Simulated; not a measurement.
in.yaml

```yaml
crystal:
  periodic: [false, false, false]
  atoms:
    - {symbol: Al, position_ang: [0.000000, 0.000000, 0.558698]}
    - {symbol: N, position_ang: [0.000000, 0.000000, -1.250890]}
    - {symbol: H, position_ang: [0.000000, 1.442863, 1.213515]}
    - {symbol: H, position_ang: [0.000000, -1.442863, 1.213515]}
basis:
  gaussian: {orbitals: cc-pVDZ}
total_charge: 1
magnetization: {spin_polarized: true, initial_magnetization: 1}
hamiltonian: {xc: {name: B2PLYP}}
correlation: {electrons: outside_noble_gas}
```

```sh
$ dft run in.yaml --threads 1 --pin off --events-out ev --progress --plain --max-ram 2816MiB --backend cpu
```

The program prints:

```
402 factors; integrals over basis functions are off by at most 8.8e-4 eV
mean field evaluation 1: about -8058.4970 eV, gradient 7.4e1 eV
mean field evaluation 2: about -8058.4977 eV, gradient 7.4e1 eV
mean field evaluation 4: about -8080.6824 eV, gradient 4.4e1 eV
mean field evaluation 8: about -8097.2760 eV, gradient 5.4e-1 eV
mean field evaluation 16: about -8097.2785 eV, gradient 4.8e-2 eV
mean field evaluation 32: about -8098.8035 eV, gradient 2.3e-6 eV
mean field evaluation 64: about -8098.4770 eV, gradient 2.2e-2 eV
mean field evaluation 96: about -8098.7955 eV, gradient 4.0e-1 eV
mean field evaluation 128: about -8098.5359 eV, gradient 5.2e-1 eV
mean field evaluation 160: about -8053.2996 eV, gradient 2.8e1 eV
mean field evaluation 192: about -8073.8924 eV, gradient 1.1e1 eV
mean field -8098.80351593 eV, -297.6255396443 hartree, gradient 1.7e-6 eV, S^2 1.624246; 13 other end points of the search recorded, 0 dependent functions left out
6 core orbitals not correlated: weight in the atoms' cores, before any rotation towards them, 1.000 or more for the frozen orbitals, at most 0.000 for the correlated occupied ones
reference -8098.80364695 eV, -297.6255444591 hartree; 5, 4 occupied and 31, 32 virtual orbitals, 402 factors
second order -4.81453174 eV of doubles, -0.00000000 eV of singles
Total energy: -8100.10357052 eV, -297.6733157693 hartree
```

Ran on 1 thread of AMD EPYC 7R13, shared host: 9 s wall, 0.16 GiB peak host memory.
